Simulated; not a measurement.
Input for the program: R-BLYP/def2-TZVPPD on ethylamine (SMILES CCN). Files ending in .json are basis or fitting sets from the Basis Set Exchange.

Input:
```yaml
crystal:
  periodic: [false, false, false]
  atoms:
    - {symbol: C, position_ang: [1.34113174, 0.26813911, 0.35675519]}
    - {symbol: C, position_ang: [-0.11200590, 0.67681492, 0.17571135]}
    - {symbol: N, position_ang: [-1.00936250, -0.37288460, 0.67884093]}
    - {symbol: H, position_ang: [2.00872561, 1.04834560, -0.01298659]}
    - {symbol: H, position_ang: [1.55868236, 0.09405366, 1.41077718]}
    - {symbol: H, position_ang: [1.56049856, -0.64678918, -0.20126771]}
    - {symbol: H, position_ang: [-0.29811619, 0.92389397, -0.87877364]}
    - {symbol: H, position_ang: [-0.30933724, 1.58158664, 0.75545777]}
    - {symbol: H, position_ang: [-1.97988219, -0.11734085, 0.53728085]}
    - {symbol: H, position_ang: [-0.85528006, -1.23901468, 0.17365517]}
basis:
  gaussian:
    orbitals: def2-TZVPPD.json
hamiltonian:
  xc: {name: BLYP}
scf: {lower_state_search: off}
```

The head of its log:

```
WARN dft: RAYON_NUM_THREADS=1 ignored (pool sized by the plan → 1); use --threads N
Functional definition: BLYP
these checks for a lower state are left out or cut short: stability, starts, cluster_reference, orbital_swaps, neighbouring_geometries, increment
integrals: 0.10 GiB planned
940 factors; their error is unknown
mean field: 1.02 GiB planned
mean field evaluation 1: about -3662.1922 eV, gradient 8.5e1 eV
mean field evaluation 2: about -3608.3972 eV, gradient 1.6e2 eV
```

**Question.** Give the final energy of this run.

**Answer.** -135.1572 hartree.
